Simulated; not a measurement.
CHCl$_{2}$F, singlet: a trajectory.

The input file, in.yaml:

```yaml
crystal:
  periodic: [false, false, false]
  atoms:
    - {symbol: C, position_ang: [0.301294, -0.436836, -0.017613]}
    - {symbol: Cl, position_ang: [1.824793, -0.498524, -0.730739]}
    - {symbol: Cl, position_ang: [-0.147037, -1.918096, 0.644420]}
    - {symbol: H, position_ang: [-0.719700, 1.035531, 0.036196]}
    - {symbol: F, position_ang: [-1.259349, 1.817824, 0.067636]}
basis:
  gaussian: {orbitals: def2-SVP}
hamiltonian: {xc: pbe0, dispersion: d4}
md: {n_steps: 30, timestep: 0.25, temperature: 1000, ensemble: nvt_nose_hoover, seed: 353, dt: 10, initial_velocities: maxwell_boltzmann}
```

Run by:

```bash
dft run in.yaml --threads 2 --pin off --events-out ev --progress --plain --max-ram 4352MiB
```

Output of the program:

```
Error: YAML parse error: error: line 12 column 92: unknown field `dt`, expected one of timestep, n_steps, ensemble, temperature, temperature_schedule, friction, pressure, stress_2d, fix_cell, beads, quantum_up_to, nose_hoover, initial_velocities, initial_site_velocities, seed, constraints, density_extrapolation, masses
  --> <input>:12:66
   |
10 | …-SVP}
11 | …persion: d4}
12 | … 0.25, temperature: 1000, ensemble: nvt_nose_hoover, seed: 353, dt: 10, initial_velocities: maxwell_boltzmann}
   |                                                                  ^ unknown field `dt`, expected one of timestep, n_steps, ensemble, temperature, temperature_schedule, friction, pressure, stress_2d, fix_cell, beads, quantum_up_to, nose_hoover, initial_velocities, initial_site_velocities, seed, constraints, density_extrapolation, masses
```

The run took about 0.05 s on 2 CPU threads of an Arm Neoverse V1 (shared host).


The program refused the input. The block holds a key that the program does not know.